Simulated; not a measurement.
The same path of CH2NO (5 atoms, charge -1, multiplicity 1) was run 3 times with different band settings. Lost on the way: C2–H5. Made: O3–H5.

Method: RKS CAM-B3LYP-D4/def2-SVP.

Relaxed end points:

```xyz
5
Properties=species:S:1:pos:R:3
N -0.080 0.076 -1.005
C 0.226 -0.207 0.241
O 1.084 -0.992 0.680
H -0.838 0.767 -0.962
H -0.392 0.356 1.045
```

```xyz
5
Properties=species:S:1:pos:R:3
N -0.079 0.075 -1.138
C -0.261 0.239 0.132
O 0.667 -0.611 0.836
H -0.765 0.702 -1.577
H 0.439 -0.404 1.746
```

Common settings: movable images 7; climbing image yes; spring 5.0 eV/Å²; optimiser quadratic models (default); start path through a guess of the saddle point; iteration limit 60; end points relaxed.

| run | force threshold |
| --- | --- |
| 1 | 0.05 eV/Å |
| 2 | 0.2 eV/Å |
| 3 | 0.2 eV/Å |

Question: What does each run give, and how far can it be trusted?

Answer: Run 1: converged after 7 iterations, highest image 3.147 eV above the first end. A vibrational analysis at the climbing image gives one clearly imaginary mode, 1869i cm⁻¹: a first-order saddle point.
Run 2: converged after 6 iterations, highest image 3.147 eV above the first end. The threshold of 0.2 eV/Å is loose, so the images may lie well off the minimum-energy path. Another band between the same ends (7 images) ends at a top of the same energy, where a vibrational analysis finds 1 clearly imaginary mode.
Run 3: converged after 6 iterations, highest image 3.147 eV above the first end. The threshold of 0.2 eV/Å is loose, so the images may lie well off the minimum-energy path. Another band between the same ends (7 images) ends at a top of the same energy, where a vibrational analysis finds 1 clearly imaginary mode.
The orbitals stay closed-shell, which can raise the energy where a bond breaks towards radicals; this wasn't checked here. Limits of this set-up: an anion without diffuse functions, the dipole of an ion depends on the origin.

Wall-clock times: CAM-B3LYP-D4/def2-SVP relaxation (2 runs, 5 atoms), 6 to 8.3 s each; CAM-B3LYP-D4/def2-SVP vibrational analysis, 20 s; CAM-B3LYP-D4/def2-SVP path search (3 runs, 5 atoms), 43 to 46 s each. They ran on one thread (processor not recorded). Launch command: `dft run input.yaml --threads 1 --pin off --max-ram 2048MiB --backend cpu --events-out ev --progress --plain --runs-dir out`. This isn't a like-for-like benchmark. The program was a development build.
